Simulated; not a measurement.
**How the lattice parameter c of 1T (CdI2-type) TaSe2 (undistorted form, which takes a superstructure on cooling) moves with the method**

No measured value is used here.

Q: Put these levels in order of the lattice parameter c that they give for 1T (CdI2-type) TaSe2 (undistorted form, which takes a superstructure on cooling), smallest first: HSE06, LDA, PBE, PBE-D4, PBEsol-D3(BJ).

A: PBEsol-D3(BJ) (5.952 Å), LDA (6.102 Å), PBE-D4 (6.237 Å), HSE06 (6.797 Å), PBE (6.961 Å)

Density-functional levels without +SOC have no spin–orbit coupling. LDA: LDA has no dispersion term either, though it tends to give short spacings of layers, chains or molecules. LDA, PBE, PBEsol-D3(BJ), PBE-D4, HSE06: the relaxation could not lower the start's symmetry, so the cell can be a saddle point above a distorted one. PBE, HSE06: the cell comes from a level without a dispersion term, which matters for the spacing of layers, chains or molecules. Cutoffs and k meshes differ between the levels. The program's density-functional and Hartree–Fock values are scalar-relativistic unless marked +SOC, with PAW data made under PBE.
